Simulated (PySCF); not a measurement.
Isomers of C3H3NO. Theory: PBE0-D3(BJ)/def2-SVP geometry optimisation, gas phase in PySCF 2.14.0. Energies are electronic, without zero-point or thermal terms, for one conformer each. No frequencies were run at this level. Point groups hold within 0.08 Å.

Question: Order them by energy at this level, lowest first, and give relative energies in kcal/mol.
A. acetyl cyanide (`CC(=O)C#N`)
B. `[O:1]=[CH:2][C:3]1=[N:4][CH2:5]1` with O1–C2–C3–N4 179°
C. `c1cocn1`
D. `c1cnoc1`
E. `[CH2:1]=[CH:2][N:3]=[C:4]=[O:5]` with C1–C2–N3–C4 0°
F. `N#C[C@H]1CO1`
G. propiolamide (`C#CC(N)=O`)

Answer: C (0.0), E (1.4), A (11.4), D (24.5), G (27.0), F (35.5), B (50.3).

As drawn, the lowest has an aromatic ring, which the highest lacks; the highest has a three-membered ring, a C=O bond and a C=N bond, which the lowest lacks. Neighbours under 2.5 kcal/mol apart (c1cocn1 and C=CN=C=O; c1cnoc1 and C#CC(N)=O) can change places with a better method, another conformer or zero-point energy.

```csv
SMILES,E (Eh),E rel (kcal/mol),dipole (D),point group,"A, B, C (MHz)"
c1cocn1,-245.61994,0.0,1.56,Cs,"10184, 9763, 4985"
C=CN=C=O,-245.61765,1.4,2.15,Cs,"25240, 2817, 2534"
CC(=O)C#N,-245.60170,11.4,3.38,Cs,"10254, 4154, 3012"
c1cnoc1,-245.58084,24.5,2.90,Cs,"9924, 9737, 4915"
C#CC(N)=O,-245.57693,27.0,3.89,Cs,"11459, 4118, 3029"
N#C[C@H]1CO1,-245.56339,35.5,3.68,C1,"18965, 3516, 3369"
O=CC1=NC1,-245.53983,50.3,0.53,Cs,"18631, 3543, 3039"
```

Timing: 7 timed runs behind this (PBE0-D3(BJ)/def2-SVP geometry optimisation; inputs of 8 atoms) took 7.1 to 29 s of wall time each (median 11 s), on one thread of various Arm Neoverse and Intel Xeon processors (where recorded). Some hosts were shared with other jobs, which can slow a run.
